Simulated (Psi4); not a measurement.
**H2S2 (SMILES SS): r2SCAN/def2-TZVPP**

Aim: the vertical ionisation energy of H2S2 at r2SCAN/def2-TZVPP, from 2 runs. 

The calculation is run with Psi4 1.11.

1 further run of the same task is left out (it didn't finish).

## Step 1: The molecule

H2S2 has 4 atoms, charge 0, and is taken as a singlet. SMILES: `SS`. The shape is that of a PBE0-D4/def2-TZVP optimisation.

Bond lengths: S1–S2 2.046 Å, S1–H3 1.347 Å, S2–H4 1.347 Å. Angles: S1–S2–H4 98.6°, S2–S1–H3 98.6°.

## Step 2: Energy and gradient at r2SCAN/def2-TZVPP

Contents of input.json:

```json
{
  "schema_name": "qcschema_input",
  "schema_version": 1,
  "molecule": {
    "schema_name": "qcschema_molecule",
    "schema_version": 2,
    "symbols": ["S", "S", "H", "H"],
    "geometry": [1.48245235, -1.49139075, 0.31499845, 0.11379931, 2.11944123, 0.12729195, -0.42598206, -2.55602466, 1.61926852, -1.17028849, 1.92799308, -2.06159672],
    "molecular_charge": 0,
    "molecular_multiplicity": 1,
    "fix_symmetry": "c1"
  },
  "driver": "gradient",
  "model": {
    "method": "r2scan",
    "basis": "def2-TZVPP"
  },
  "keywords": {
    "reference": "rks",
    "puream": true,
    "e_convergence": 1e-09,
    "d_convergence": 1e-08,
    "scf_type": "pk",
    "dft_radial_points": 99,
    "dft_spherical_points": 590,
    "scf_properties": ["QUADRUPOLE", "DIPOLE", "MULLIKEN_CHARGES"]
  }
}
```

Run with:

```sh
psi4 --qcschema input.json -n 1 --memory 2200MB
```

stdout:

```text
[...]
  Running in c1 symmetry.
[...]
  Nuclear repulsion =   85.443143548822533
[...]
  Multiplicity = 1
[...]
  Nalpha       = 17
  Nbeta        = 17
[...]
    Number of basis functions: 112
[...]
   @RKS iter   1:  -797.49038528726192   -8.58773e-02   4.49854e-03 ADIIS/DIIS
[...]
   @RKS iter  10:  -797.55474915418483   -5.45697e-12   3.62096e-09 DIIS
[...]
    Orbital Energies [Eh]
    ---------------------
    Doubly Occupied:
       1A    -88.565265     2A    -88.565264     3A     -7.877001
       4A     -7.876956     5A     -5.823604     6A     -5.823346
       7A     -5.819144     8A     -5.819093     9A     -5.812596
      10A     -5.812596    11A     -0.773734    12A     -0.635607
      13A     -0.433841    14A     -0.383212    15A     -0.338002
      16A     -0.241801    17A     -0.240819
[...]
  @RKS Final Energy:  -797.55474915418483
   => Energetics <=
    Nuclear Repulsion Energy =             85.4431435488225333
    One-Electron Energy =               -1271.2913562564722270
    Two-Electron Energy =                 440.3640404898649194
    DFT Exchange-Correlation Energy =     -52.0705769363999664
    Empirical Dispersion Energy =           0.0000000000000000
    VV10 Nonlocal Energy =                  0.0000000000000000
    Total Energy =                       -797.5547491541848331
[...]
 Multipole Moments:
 ------------------------------------------------------------------------------------
     Multipole            Electronic (a.u.)      Nuclear  (a.u.)        Total (a.u.)
 ------------------------------------------------------------------------------------
 L = 1.  Multiply by 2.5417464519 to convert [e a0] to [Debye]
 Dipole X            :          1.0958643           -1.5340099           -0.4381456
 Dipole Y            :          0.4311625           -0.6035486           -0.1723861
 Dipole Z            :          0.3036560           -0.4250601           -0.1214040
 Magnitude           :                                                    0.4862380
 L = 2.  Multiply by 1.3450342976 to convert [e a0^2] to [Debye ang]
 Quadrupole XX       :        -40.2166360           20.1282250          -20.0884110
 Quadrupole XY       :         39.4006294          -39.2902284            0.1104010
[...]
  Mulliken Charges: (a.u.)
   Center  Symbol    Alpha    Beta     Spin     Total
       1     S     8.05383  8.05383  0.00000 -0.10767
       2     S     8.05383  8.05383  0.00000 -0.10767
       3     H     0.44617  0.44617  0.00000  0.10767
       4     H     0.44617  0.44617  0.00000  0.10767
   Total alpha = 17.00000, Total beta = 17.00000, Total charge = -0.00000
[...]
  -Total Gradient:
     Atom            X                  Y                   Z
    ------   -----------------  -----------------  -----------------
       1       -0.001371647025     0.002336793807    -0.000102531528
       2        0.000593189217    -0.002643439198    -0.000110223392
       3        0.000351398256     0.000598955408    -0.000380771659
       4        0.000428578632    -0.000291698513     0.000593934577
[...]
```

The result, in JSON:

```text
{
 "driver": "gradient",
 "model": {
  "method": "r2scan",
  "basis": "def2-TZVPP"
 },
 "success": true,
 "return_result": [-0.0013716470247139845, 0.002336793806603621, -0.00010253152755276829, 0.000593189216550348, -0.0026434391983254646, -0.00011022339246791191, 0.0003513982559039397, 0.0005989554084682019, -0.00038077165863012463, 0.00042857863199372015, -0.00029169851279441453, 0.0005939345766396709],
 "properties": {
  "calcinfo_nbasis": 112,
  "calcinfo_nmo": 112,
  "calcinfo_nalpha": 17,
  "calcinfo_nbeta": 17,
  "calcinfo_natom": 4,
  "nuclear_repulsion_energy": 85.44314354882253,
  "return_energy": -797.5547491541848,
  "return_gradient": [-0.0013716470247139845, 0.002336793806603621, -0.00010253152755276829, 0.000593189216550348, -0.0026434391983254646, -0.00011022339246791191, 0.0003513982559039397, 0.0005989554084682019, -0.00038077165863012463, 0.00042857863199372015, -0.00029169851279441453, 0.0005939345766396709],
  "scf_one_electron_energy": -1271.2913562564722,
  "scf_two_electron_energy": 440.3640404898649,
  "scf_xc_energy": -52.070576936399966,
  "scf_dipole_moment": [-0.43814555479564765, -0.17238612706599743, -0.12140401560622643],
  "scf_total_energy": -797.5547491541848,
  "scf_total_gradient": [-0.0013716470247139845, 0.002336793806603621, -0.00010253152755276829, 0.000593189216550348, -0.0026434391983254646, -0.00011022339246791191, 0.0003513982559039397, 0.0005989554084682019, -0.00038077165863012463, 0.00042857863199372015, -0.00029169851279441453, 0.0005939345766396709],
  "scf_iterations": 10
 }
}
```

Run time: 19 s. Hardware: 1 thread of Intel Xeon 6975P-C (Granite Rapids), shared host; peak memory 0.87 GiB.

## Step 3: The doublet cation: the energy at U-r2SCAN/def2-TZVPP

Contents of h2s2.inp:

```
memory 2.2 GB

molecule molecule1 {
  1 2
  S      0.784480    -0.789210     0.166690
  S      0.060220     1.121560     0.067360
  H     -0.225420    -1.352590     0.856880
  H     -0.619290     1.020250    -1.090950
  units angstrom
  symmetry c1
  no_reorient
  no_com
}

set {
  basis def2-TZVPP
  reference uks
  puream true
  e_convergence 1e-09
  d_convergence 1e-08
  scf_type pk
  dft_radial_points 99
  dft_spherical_points 590
  maxiter 100
}

E, wfn = energy('r2scan', return_wfn=True)
oeprop(wfn, 'MAYER_INDICES', 'QUADRUPOLE', 'MULLIKEN_CHARGES', title='R2SCAN')
```

Run with:

```sh
psi4 -n 1 h2s2.inp h2s2.out
```

h2s2.out, shortened:

```text
[...]
  Running in c1 symmetry.
[...]
  Nuclear repulsion =   85.443143382187571
[...]
  Multiplicity = 2
[...]
  Nalpha       = 17
  Nbeta        = 16
[...]
    Number of basis functions: 112
[...]
   @UKS iter   1:  -797.17253535876443    2.31967e-01   3.45473e-03 DIIS/ADIIS
[...]
   @UKS iter  18:  -797.19213883275029   -1.77351e-11   9.26525e-09 DIIS
[...]
   @S^2 Observed:                7.567538884E-01
[...]
  @UKS Final Energy:  -797.19213883275029
   => Energetics <=
    Nuclear Repulsion Energy =             85.4431433821875714
    One-Electron Energy =               -1261.4864337600279214
    Two-Electron Energy =                 430.6037338504241347
    DFT Exchange-Correlation Energy =     -51.7525823053339877
    Empirical Dispersion Energy =           0.0000000000000000
    VV10 Nonlocal Energy =                  0.0000000000000000
    Total Energy =                       -797.1921388327502882
[...]
 Multipole Moments:
 ------------------------------------------------------------------------------------
     Multipole            Electronic (a.u.)      Nuclear  (a.u.)        Total (a.u.)
 ------------------------------------------------------------------------------------
 L = 1.  Multiply by 2.5417464519 to convert [e a0] to [Debye]
 Dipole X            :        -23.8497114           23.9437560            0.0940445
 Dipole Y            :         -9.3837678            9.4207761            0.0370082
 Dipole Z            :         -6.6082680            6.6343182            0.0260502
 Magnitude           :                                                    0.1043676
 L = 2.  Multiply by 1.3450342976 to convert [e a0^2] to [Debye ang]
 Quadrupole XX       :        -53.6081676           36.9208800          -16.6872876
 Quadrupole XY       :         31.1235541          -32.6830841           -1.5595300
[...]
  Mulliken Charges: (a.u.)
   Center  Symbol    Alpha    Beta     Spin     Total
       1     S     8.08413  7.60614  0.47799  0.30974
       2     S     8.08413  7.60613  0.47799  0.30974
       3     H     0.41587  0.39387  0.02201  0.19026
       4     H     0.41587  0.39386  0.02201  0.19026
   Total alpha = 17.00000, Total beta = 16.00000, Total charge =  1.00000
  Mayer Bond Indices:
  Total Bond Index:
  Irrep: 1 Size: 4 x 4
[...]
```

Run time: 34 s. Hardware: 1 thread of Intel Xeon 6975P-C (Granite Rapids), shared host; peak memory 0.87 GiB.

## Step 4: What came out

Level: r2SCAN/def2-TZVPP.

| quantity | value |
| --- | --- |
| singlet H2S2: total energy | -797.55475 Eh |
| singlet H2S2: dipole moment | 1.24 D |
| singlet H2S2: HOMO energy | -6.55 eV |
| singlet H2S2: LUMO energy | -1.68 eV |
| singlet H2S2: HOMO–LUMO gap | 4.87 eV |
| singlet H2S2: largest force on an atom | 0.139 eV/Å |
| doublet cation: total energy | -797.19214 Eh |
| doublet cation: HOMO energy (highest over α and β) | -13.40 eV |
| doublet cation: LUMO energy (lowest over α and β) | -13.16 eV |
| doublet cation: ⟨S²⟩ | 0.757 |
| vertical ionisation energy (to the doublet cation) | 9.867 eV |

In words: The vertical ionisation energy comes to 9.87 eV (228 kcal/mol). −ε(HOMO) before ionisation, 6.55 eV, is 3.31 eV below this ionisation energy. Mulliken charges (singlet H2S2) run from -0.11 on S1 to +0.11 on H3; they depend strongly on the basis. Mulliken charges (doublet cation) run from +0.19 on H3 to +0.31 on S1; they depend strongly on the basis.
